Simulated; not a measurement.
Elastic constant C12 (GPa) of solids drawn from the class of halides, at two levels: PBE (PAW), and PBE0 (PAW).

```
solid                    PBE  PBE0  shift (%)
----------------------  ----  ----  ---------
CsCl-type TlBr          11.7  12.3       +5.1
fluorite SrCl2          17.1  18.3       +7.0
rock-salt AgBr          31.8  31.7       -0.3
CsCl-type TlCl          13.2  14.0       +6.1
cubic perovskite KZnF3  47.1  51.1       +8.5
cubic perovskite KMgF3  38.7  41.7       +7.8
```

The shifts run from -0.3 % to +8.5 %, with a median of +6.5 %.

Over all 6 rows PBE0 is the larger in 5. In the sixth, AgBr, the two levels agree too closely for the sign of the shift to mean anything: PBE was run on an 8×8×8 k-mesh there, and PBE0 on 6×6×6.

The program's runs of these crystals have no spin polarisation.

Spin–orbit coupling is left out, also for the solids with elements from indium on (CsCl-type TlBr, CsCl-type TlCl); its size isn't shown.

Each level is taken at its own relaxed cell. The program's density-functional and Hartree–Fock values are scalar-relativistic unless marked +SOC, with PAW data made under PBE.
